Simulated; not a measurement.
Input file:

```yaml
crystal:
  periodic: [false, false, false]
  atoms:
    - {symbol: Ge, position_ang: [0.000000, 0.003202, 0.644587]}
    - {symbol: P, position_ang: [0.000000, -0.050258, -1.481526]}
    - {symbol: H, position_ang: [0.000000, 1.313640, -0.927004]}
basis:
  gaussian: {orbitals: def2-SVPD}
magnetization: {spin_polarized: false, initial_magnetization: 2}
hamiltonian: {xc: r2scan}
correlation: {method: sc_nevpt2, electrons: outside_noble_gas, active_space: {window: {electrons: 4, orbitals: 4}}}
```

```sh
$ dft run in.yaml --threads 1 --pin off --events-out ev --progress --plain --max-ram 2393MiB
```

Question: How does this run end?

Answer: Refused. The input was made wrong on purpose (active space on a functional), so the run isn't a sound calculation of what was asked.
```
Error: invalid value for `correlation.active_space`: it starts from restricted Hartree–Fock orbitals; set hamiltonian.xc: hf without magnetization.spin_polarized
```

The run behind this (3 atoms in its input) lasted 0.03 s of wall time on one thread of Arm Neoverse V2. The host was shared, so the time is rough. The program was a development build.
